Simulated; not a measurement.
Born–Oppenheimer molecular dynamics of C₂HS (4 atoms, charge -1, multiplicity 1). It starts from a relaxed structure.

Theory: RKS r2SCAN-D4/cc-pVDZ.

- ensemble: NVE (velocity Verlet)
- time step: 0.5 fs
- steps asked: 300
- starting velocities drawn for: 400 K
- seed: 185925

Frames 1 fs apart, positions in Å, forces in eV/Å.

Velocities at 135.0 fs (Å/ps):

```
C -0.73 -0.90 1.95
C -1.51 1.72 -2.72
S 0.18 0.12 -0.19
H 21.10 -13.62 15.27
```

```xyz
4
Properties=species:S:1:pos:R:3:forces:R:3 time_fs=135.0 energy_less_start_eV=0.048 T=218
C -0.460 -0.541 1.016 0.25 0.33 -0.62
C -0.257 0.150 -0.102 0.61 -1.42 1.82
S 1.476 -0.409 -0.100 -0.22 0.09 -0.03
H -0.797 0.779 -0.751 -0.64 1.00 -1.16
4
Properties=species:S:1:pos:R:3:forces:R:3 time_fs=136.0 energy_less_start_eV=0.095 T=41
C -0.461 -0.542 1.017 0.30 0.45 -0.82
C -0.258 0.151 -0.104 1.08 -2.12 2.61
S 1.476 -0.409 -0.100 -0.24 0.08 -0.02
H -0.780 0.771 -0.742 -1.13 1.59 -1.77
4
Properties=species:S:1:pos:R:3:forces:R:3 time_fs=137.0 energy_less_start_eV=0.079 T=100
C -0.461 -0.542 1.018 0.29 0.47 -0.86
C -0.258 0.151 -0.103 0.96 -1.96 2.45
S 1.476 -0.409 -0.100 -0.24 0.07 -0.01
H -0.773 0.778 -0.750 -1.01 1.42 -1.58
4
Properties=species:S:1:pos:R:3:forces:R:3 time_fs=138.0 energy_less_start_eV=0.024 T=306
C -0.461 -0.542 1.019 0.24 0.40 -0.74
C -0.258 0.148 -0.102 0.38 -1.08 1.48
S 1.476 -0.408 -0.100 -0.22 0.06 0.00
H -0.776 0.798 -0.772 -0.40 0.62 -0.74
4
Properties=species:S:1:pos:R:3:forces:R:3 time_fs=139.0 energy_less_start_eV=0.008 T=369
C -0.461 -0.542 1.018 0.16 0.27 -0.52
C -0.257 0.145 -0.098 -0.21 -0.04 0.28
S 1.476 -0.408 -0.100 -0.19 0.04 0.01
H -0.782 0.824 -0.802 0.24 -0.28 0.22
4
Properties=species:S:1:pos:R:3:forces:R:3 time_fs=140.0 energy_less_start_eV=0.043 T=239
C -0.461 -0.541 1.018 0.07 0.12 -0.25
C -0.257 0.142 -0.095 -0.57 0.78 -0.70
S 1.476 -0.408 -0.101 -0.17 0.03 0.02
H -0.786 0.847 -0.829 0.67 -0.93 0.93
4
Properties=species:S:1:pos:R:3:forces:R:3 time_fs=141.0 energy_less_start_eV=0.083 T=84
C -0.461 -0.541 1.017 0.00 -0.02 -0.01
C -0.257 0.140 -0.092 -0.69 1.28 -1.33
S 1.476 -0.408 -0.101 -0.15 0.01 0.03
H -0.784 0.862 -0.848 0.84 -1.27 1.31
4
Properties=species:S:1:pos:R:3:forces:R:3 time_fs=142.0 energy_less_start_eV=0.092 T=53
C -0.461 -0.540 1.016 -0.04 -0.13 0.17
C -0.257 0.139 -0.090 -0.65 1.46 -1.60
S 1.476 -0.408 -0.101 -0.13 -0.01 0.05
H -0.774 0.864 -0.854 0.82 -1.32 1.38
4
Properties=species:S:1:pos:R:3:forces:R:3 time_fs=143.0 energy_less_start_eV=0.059 T=175
C -0.460 -0.540 1.015 -0.05 -0.18 0.24
C -0.258 0.138 -0.089 -0.46 1.30 -1.46
S 1.475 -0.407 -0.101 -0.10 -0.03 0.06
H -0.756 0.855 -0.847 0.61 -1.09 1.16
4
Properties=species:S:1:pos:R:3:forces:R:3 time_fs=144.0 energy_less_start_eV=0.016 T=339
C -0.460 -0.539 1.015 -0.03 -0.17 0.23
C -0.259 0.139 -0.090 -0.09 0.76 -0.88
S 1.475 -0.407 -0.101 -0.08 -0.05 0.08
H -0.733 0.835 -0.830 0.20 -0.53 0.58
4
Properties=species:S:1:pos:R:3:forces:R:3 time_fs=145.0 energy_less_start_eV=0.012 T=352
C -0.460 -0.539 1.014 0.01 -0.13 0.14
C -0.261 0.141 -0.091 0.45 -0.15 0.13
S 1.475 -0.407 -0.102 -0.05 -0.07 0.10
H -0.708 0.810 -0.807 -0.41 0.35 -0.36
4
Properties=species:S:1:pos:R:3:forces:R:3 time_fs=146.0 energy_less_start_eV=0.064 T=157
C -0.460 -0.539 1.014 0.04 -0.08 0.06
C -0.262 0.142 -0.092 1.04 -1.14 1.23
S 1.474 -0.407 -0.102 -0.04 -0.08 0.11
H -0.686 0.788 -0.787 -1.04 1.31 -1.40
```

Of the whole run (150 fs, mean temperature of the second half 199 K): The conserved energy stayed within 0.56 meV per atom of its start (net change 0.1 meV per atom), so the integration is sound. The temperature averaged 0.50 of the 400 K drawn at the start: a run that starts near a minimum puts about half its kinetic energy into the potential. A run of 0.15 ps of so small a system gives no equilibrium averages. Limits of this set-up: an anion without diffuse functions, the dipole of an ion depends on the origin.

Run time: 5.3 min on 1 thread of Intel(R) Xeon(R) Platinum 8259CL CPU @ 2.50GHz (Skylake/Cascade Lake) (shared host), peak memory 0.1 GiB.
